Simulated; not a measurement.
Input for the program: U-CCSD(T)/cc-pVTZ on NH3 (SMILES N), a point of a bond scan (R = 1.014 Å).

Input:
```yaml
crystal:
  periodic: [false, false, false]
  atoms:
    - {symbol: N, position_ang: [0.00036149, -0.00090697, 0.11164536]}
    - {symbol: H, position_ang: [-0.58556988, -0.73737881, -0.26462001]}
    - {symbol: H, position_ang: [-0.34890627, 0.87822083, -0.25226163]}
    - {symbol: H, position_ang: [0.93194570, -0.13449320, -0.26463585]}
basis:
  gaussian:
    orbitals: cc-pVTZ
correlation: {method: ccsd_t, electrons: outside_noble_gas}
scf: {omitted_lower_state_checks: [cluster_reference]}
magnetization: {spin_polarized: true, initial_magnetization: 0}
```

The head of its log:

```
WARN dft: RAYON_NUM_THREADS=2 ignored (pool sized by the plan → 2); use --threads N
Functional definition: HF
these checks for a lower state are left out or cut short: cluster_reference
integrals: 0.07 GiB planned
403 factors; integrals over basis functions are off by at most 1.1e-3 eV
mean field: 0.10 GiB planned
mean field evaluation 1: about -1528.0512 eV, gradient 2.1e1 eV
mean field evaluation 2: about -1528.0514 eV, gradient 2.1e1 eV
mean field evaluation 4: about -1529.7526 eV, gradient 1.1e0 eV
mean field evaluation 8: about -1529.7630 eV, gradient 9.5e-4 eV
mean field -1529.76296775 eV, -56.2177521543 hartree, gradient 6.2e-6 eV, S^2 0.000000; 0 other end points of the search recorded, 0 dependent functions left out
1 core orbitals not correlated
reference -1529.76296775 eV, -56.2177521543 hartree; 4, 4 occupied and 67, 67 virtual orbitals, 403 factors
```

Predict the final total energy.

-56.4730 hartree (reference determinant -56.2178, T1 diagnostic 0.006).
